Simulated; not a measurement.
# CH5BO: molecular dynamics

Aim: follow the molecule's vibrations and see whether its bonds hold. The start is relaxed first. Runs: 250 steps of 0.5 fs at constant energy, with velocities drawn for 300 K; 120 steps of 4 fs at constant energy, with velocities drawn for 200 K. SMILES of the start: CBO.

All numbers below are computed with an electronic-structure code (RKS PBE/def2-SVP).

### Step 1. Starting point

Bond lengths: C1–B2 1.522 Å, B2–O3 1.458 Å, C1–H4 1.059 Å, C1–H5 1.135 Å, C1–H6 1.163 Å, B2–H7 1.212 Å, O3–H8 0.999 Å. Angles: C1–B2–O3 118.9°, C1–B2–H7 120.3°, O3–B2–H7 120.8°, B2–C1–H4 112.0°, B2–C1–H5 113.1°, B2–C1–H6 111.7°, H4–C1–H5 106.5°, H4–C1–H6 107.2°, H5–C1–H6 105.8°, B2–O3–H8 103.0°.

Structure file:

```xyz
8

C    -0.5444    0.6393   -0.3111
B     0.5593   -0.1464    0.3816
O     0.3031   -1.5272    0.7722
H    -1.4241    0.0626   -0.4360
H    -0.2492    1.0061   -1.3434
H    -0.8384    1.5896    0.2916
H     1.6352    0.3683    0.5944
H     0.6508   -2.0495   -0.0051
```

### Step 2. Preparing the start

Input file input.yaml:

```yaml
crystal:
  periodic: [false, false, false]
  atoms:
    - { symbol: C, position_ang: [-0.5444, 0.6393, -0.3111] }
    - { symbol: B, position_ang: [0.5593, -0.1464, 0.3816] }
    - { symbol: O, position_ang: [0.3031, -1.5272, 0.7722] }
    - { symbol: H, position_ang: [-1.4241, 0.0626, -0.436] }
    - { symbol: H, position_ang: [-0.2492, 1.0061, -1.3434] }
    - { symbol: H, position_ang: [-0.8384, 1.5896, 0.2916] }
    - { symbol: H, position_ang: [1.6352, 0.3683, 0.5944] }
    - { symbol: H, position_ang: [0.6508, -2.0495, -0.0051] }
basis:
  gaussian: { orbitals: def2-SVP }
hamiltonian:
  xc: pbe
relax:
  f_tol: 0.02
  max_steps: 40
scf:
  lower_state_search: "off"
```

Launch:

```
dft run input.yaml --threads 1 --pin off --max-ram 2048MiB --backend cpu --events-out ev --progress --plain --runs-dir out
```

Output (excerpt; [...] marks lines left out):

```text
Warning: RAYON_NUM_THREADS=1 ignored (pool sized by the plan → 1); use --threads N
[...]
Functional definition: PBE
[...]
745 factors; their error is unknown
[...]
mean field -3834.38806933 eV, -140.9111625061 hartree, gradient 3.1e-6 eV, S^2 0.000000; 0 other end points of the search recorded, 0 dependent functions left out
[...]
reference -3834.38809905 eV, -140.9111635984 hartree; 12, 12 occupied and 55, 55 virtual orbitals, 745 factors
relax step   1: F+E_penalty+E_count = -3834.38806933 eV  Δ(F+E_penalty+E_count) = +0.000e0 eV  max|allowed force component| = 2.633e0 eV/Å  Δτ_max = 0.0000 Å  (15 SCF iters, accepted)
[...]
relax step   3: F+E_penalty+E_count = -3834.91531160 eV  Δ(F+E_penalty+E_count) = -2.760e-1 eV  max|allowed force component| = 1.204e0 eV/Å  Δτ_max = 0.1952 Å  (25 SCF iters, accepted)
[...]
relax step   5: F+E_penalty+E_count = -3835.23317363 eV  Δ(F+E_penalty+E_count) = -2.759e-1 eV  max|allowed force component| = 8.515e-1 eV/Å  Δτ_max = 0.2000 Å  (25 SCF iters, accepted)
[...]
relax step   7: F+E_penalty+E_count = -3835.35014756 eV  Δ(F+E_penalty+E_count) = -1.693e-2 eV  max|allowed force component| = 1.509e-1 eV/Å  Δτ_max = 0.0423 Å  (19 SCF iters, accepted)
[...]
relax step   9: F+E_penalty+E_count = -3835.35259624 eV  Δ(F+E_penalty+E_count) = -3.514e-4 eV  max|allowed force component| = 4.426e-2 eV/Å  Δτ_max = 0.0163 Å  (20 SCF iters, accepted)
[...]
relax step  10: F+E_penalty+E_count = -3835.35274795 eV  Δ(F+E_penalty+E_count) = -1.517e-4 eV  max|allowed force component| = 3.048e-2 eV/Å  Δτ_max = 0.0101 Å  (20 SCF iters, accepted)
[...]
relax step  11: F+E_penalty+E_count = -3835.35279909 eV  Δ(F+E_penalty+E_count) = -5.114e-5 eV  max|allowed force component| = 1.062e-3 eV/Å  Δτ_max = 0.0075 Å  (20 SCF iters, accepted)
Total energy: -3835.35282854 eV, -140.9466167534 hartree
Atom 0 at    -0.623880     0.712545    -0.325953 Å, force    -0.000548     0.000008    -0.000304 eV/Å
Atom 1 at     0.507500    -0.246811     0.185096 Å, force     0.001062     0.000212     0.000269 eV/Å
Atom 2 at     0.236924    -1.574905     0.347876 Å, force     0.000881    -0.000203     0.000775 eV/Å
Atom 3 at    -1.591747     0.204430    -0.506386 Å, force    -0.000508     0.000031    -0.000558 eV/Å
Atom 4 at    -0.301580     1.211709    -1.266144 Å, force     0.000386     0.000638    -0.000108 eV/Å
Atom 5 at    -0.782132     1.539101     0.400851 Å, force    -0.000280    -0.000416     0.000636 eV/Å
Atom 6 at     1.634781     0.166827     0.442208 Å, force    -0.000254    -0.000782    -0.000772 eV/Å
Atom 7 at     1.012434    -2.070096     0.666652 Å, force    -0.000738     0.000512     0.000063 eV/Å
Dipole moment:     0.178429    -0.105543     0.070832 e Å
Checks for a lower state left out: stability, starts, cluster_reference, orbital_swaps, neighbouring_geometries, increment
```

Wall time 13 s (1 thread of Arm Neoverse V1, shared host); peak memory 0.11 GiB.

The steps of the relaxation:

```
step  energy from step 1 (eV)  largest force component (eV/Å)
   1                   0.0000                          2.6333
   2                  -0.2512                          1.9540
   3                  -0.5272                          1.2038
   4                  -0.5692                          2.6793
   5                  -0.8451                          0.8515
   6                  -0.9452                          0.6569
   7                  -0.9621                          0.1509
   8                  -0.9642                          0.0875
   9                  -0.9645                          0.0443
  10                  -0.9647                          0.0305
  11                  -0.9647                          0.0011
```

Step 1 is the start.

After: Bond lengths: C1–B2 1.569 Å, B2–O3 1.365 Å, C1–H4 1.108 Å, C1–H5 1.112 Å, C1–H6 1.112 Å, B2–H7 1.228 Å, O3–H8 0.974 Å. Angles: C1–B2–O3 119.4°, C1–B2–H7 121.6°, O3–B2–H7 119.0°, B2–C1–H4 113.7°, B2–C1–H5 109.9°, B2–C1–H6 110.1°, H4–C1–H5 108.7°, H4–C1–H6 108.8°, H5–C1–H6 105.1°, B2–O3–H8 112.1°.

### Step 3. Run 1

250 steps of 0.5 fs at constant energy, with velocities drawn for 300 K, from the relaxed start.

Input file input.yaml:

```yaml
crystal:
  periodic: [false, false, false]
  atoms:
    - { symbol: C, position_ang: [-0.62388, 0.712545, -0.325953] }
    - { symbol: B, position_ang: [0.5075, -0.246811, 0.185096] }
    - { symbol: O, position_ang: [0.236924, -1.574905, 0.347876] }
    - { symbol: H, position_ang: [-1.591747, 0.20443, -0.506386] }
    - { symbol: H, position_ang: [-0.30158, 1.211709, -1.266144] }
    - { symbol: H, position_ang: [-0.782132, 1.539101, 0.400851] }
    - { symbol: H, position_ang: [1.634781, 0.166827, 0.442208] }
    - { symbol: H, position_ang: [1.012434, -2.070096, 0.666652] }
basis:
  gaussian: { orbitals: def2-SVP }
hamiltonian:
  xc: pbe
md:
  timestep: 0.5
  n_steps: 250
  ensemble: nve
  temperature: 300.0
  initial_velocities: maxwell_boltzmann
  seed: 529915
scf:
  lower_state_search: "off"
```

Launch:

```
dft run input.yaml --threads 1 --pin off --max-ram 2048MiB --backend cpu --events-out ev --progress --plain --runs-dir out
```

Output (excerpt; [...] marks lines left out):

```text
Warning: RAYON_NUM_THREADS=1 ignored (pool sized by the plan → 1); use --threads N
[...]
[... 1 set-up line as earlier in the session ...]
[...]
745 factors; their error is unknown
[...]
mean field -3835.35279450 eV, -140.9466155024 hartree, gradient 1.9e-6 eV, S^2 0.000000; 0 other end points of the search recorded, 0 dependent functions left out
[...]
reference -3835.35282423 eV, -140.9466165951 hartree; 12, 12 occupied and 55, 55 virtual orbitals, 745 factors
md step     0: t =     0.00 fs  T =   300.0 K  F+E_penalty+E_count = -3835.35279450 eV  E_kin = 0.232668 eV  conserved = -3835.12012650 eV  (15 SCF iters)
[...]
md step    18: t =     9.00 fs  T =   153.9 K  F+E_penalty+E_count = -3835.23920789 eV  E_kin = 0.119379 eV  conserved = -3835.11982919 eV  (20 SCF iters)
[...]
md step    36: t =    18.00 fs  T =   141.9 K  F+E_penalty+E_count = -3835.22983737 eV  E_kin = 0.110071 eV  conserved = -3835.11976654 eV  (20 SCF iters)
[...]
md step    54: t =    27.00 fs  T =   218.0 K  F+E_penalty+E_count = -3835.28901479 eV  E_kin = 0.169085 eV  conserved = -3835.11992996 eV  (21 SCF iters)
[...]
md step    72: t =    36.00 fs  T =   196.5 K  F+E_penalty+E_count = -3835.27225347 eV  E_kin = 0.152415 eV  conserved = -3835.11983867 eV  (20 SCF iters)
md step    73: t =    36.50 fs  T =   185.6 K  F+E_penalty+E_count = -3835.26332953 eV  E_kin = 0.143975 eV  conserved = -3835.11935458 eV  (20 SCF iters)
```

### Step 4. More of the same log: dynamics from the start

Output, continued (excerpt; [...] marks lines left out):

```text
md step    74: t =    37.00 fs  T =   166.3 K  F+E_penalty+E_count = -3835.24780648 eV  E_kin = 0.128994 eV  conserved = -3835.11881213 eV  (20 SCF iters)
[...]
md step    98: t =    49.00 fs  T =   175.0 K  F+E_penalty+E_count = -3835.25522333 eV  E_kin = 0.135695 eV  conserved = -3835.11952802 eV  (20 SCF iters)
[...]
md step   122: t =    61.00 fs  T =   106.7 K  F+E_penalty+E_count = -3835.20093426 eV  E_kin = 0.082758 eV  conserved = -3835.11817617 eV  (20 SCF iters)
[...]
md step   146: t =    73.00 fs  T =   108.4 K  F+E_penalty+E_count = -3835.20261817 eV  E_kin = 0.084082 eV  conserved = -3835.11853615 eV  (20 SCF iters)
[...]
md step   169: t =    84.50 fs  T =   178.0 K  F+E_penalty+E_count = -3835.25738006 eV  E_kin = 0.138086 eV  conserved = -3835.11929385 eV  (20 SCF iters)
md step   170: t =    85.00 fs  T =   199.9 K  F+E_penalty+E_count = -3835.27478399 eV  E_kin = 0.155001 eV  conserved = -3835.11978348 eV  (20 SCF iters)
```

### Step 5. The output, continued: dynamics from the start

The log, continued (excerpt; [...] marks lines left out):

```text
md step   171: t =    85.50 fs  T =   205.2 K  F+E_penalty+E_count = -3835.27908355 eV  E_kin = 0.159128 eV  conserved = -3835.11995561 eV  (20 SCF iters)
[...]
md step   191: t =    95.50 fs  T =   181.1 K  F+E_penalty+E_count = -3835.25918977 eV  E_kin = 0.140463 eV  conserved = -3835.11872679 eV  (21 SCF iters)
[...]
md step   211: t =   105.50 fs  T =    90.4 K  F+E_penalty+E_count = -3835.18806012 eV  E_kin = 0.070115 eV  conserved = -3835.11794518 eV  (21 SCF iters)
[...]
md step   231: t =   115.50 fs  T =   144.6 K  F+E_penalty+E_count = -3835.23162002 eV  E_kin = 0.112158 eV  conserved = -3835.11946191 eV  (20 SCF iters)
[...]
md step   249: t =   124.50 fs  T =   171.9 K  F+E_penalty+E_count = -3835.25291922 eV  E_kin = 0.133339 eV  conserved = -3835.11958060 eV  (20 SCF iters)
[...]
Total energy: -3835.26381804 eV, -140.9433456777 hartree
Atom 0 at    -0.637023     0.708248    -0.315569 Å, force     0.773277    -0.225955     0.486609 eV/Å
Atom 1 at     0.522664    -0.236587     0.198544 Å, force    -0.432551    -0.242318    -0.191765 eV/Å
Atom 2 at     0.232095    -1.567979     0.328868 Å, force    -0.335287     0.253234     0.229810 eV/Å
Atom 3 at    -1.588514     0.149410    -0.414162 Å, force     0.017267     0.199147    -0.299012 eV/Å
Atom 4 at    -0.202761     1.080985    -1.270050 Å, force    -0.513226     0.137468    -0.209882 eV/Å
Atom 5 at    -0.775374     1.596681     0.342640 Å, force     0.027795    -0.093950    -0.136423 eV/Å
Atom 6 at     1.672599     0.136877     0.363399 Å, force     0.079195     0.138615     0.204665 eV/Å
Atom 7 at     0.936446    -2.080352     0.749097 Å, force     0.383531    -0.166239    -0.084001 eV/Å
Dipole moment:     0.176927    -0.115007     0.116138 e Å
Checks for a lower state left out: stability, starts, cluster_reference, orbital_swaps, neighbouring_geometries, increment
```

Wall time 3.6 min (1 thread of Arm Neoverse V1, shared host); peak memory 0.08 GiB.

### Step 6. Frames and traces

One step in 10; energies are changes from step 0:

```
time (fs)  T (K)  potential energy change (meV/atom)  total energy change (meV/atom)
      0.0    300                                 0.0                            0.00
      5.0    185                                11.2                            0.02
     10.0    132                                16.4                            0.15
     15.0    122                                17.4                            0.18
     20.0     68                                22.7                            0.25
     25.0    145                                15.3                            0.26
     30.0    116                                18.1                            0.22
     35.0    165                                13.2                            0.07
     40.0    217                                 8.1                            0.07
     45.0    180                                11.6                            0.06
     50.0    181                                11.6                            0.03
     55.0    128                                16.8                            0.18
     60.0    101                                19.6                            0.24
     65.0    122                                17.5                            0.25
     70.0    141                                15.7                            0.22
     75.0     99                                19.6                            0.18
     80.0    157                                13.9                            0.03
     85.0    200                                 9.8                            0.04
     90.0    216                                 8.3                            0.08
     95.0    213                                 8.5                            0.07
    100.0     90                                20.6                            0.22
    105.0     84                                21.2                            0.28
    110.0     97                                19.9                            0.24
    115.0    115                                18.1                            0.18
    120.0    177                                12.1                            0.13
    125.0    186                                11.1                            0.03
```

time (fs), T (K) and a bar:
```
      0.0        300 ##############################
      5.5        157 ##########
     11.0        106 ##
     16.5        103 ##
     21.5        126 #####
     27.0        218 ##################
     32.5        134 ######
     38.0        142 #######
     43.5        151 #########
     49.0        175 ############
     54.5        157 ##########
     60.0        101 #
     65.0        122 ####
     70.5        161 ##########
     76.0        137 #######
     81.5        143 #######
     87.0        147 ########
     92.5        175 ############
     98.0        183 #############
    103.5        142 #######
    108.5        144 ########
    114.0         90 
    119.5        149 ########
    125.0        186 ##############
```

Maxima of the velocity power spectrum (cm⁻¹, relative height; resolution about 530 cm⁻¹): 530 (100), 1270 (94), 3740 (94).

(Continued in part 2 of 2.)
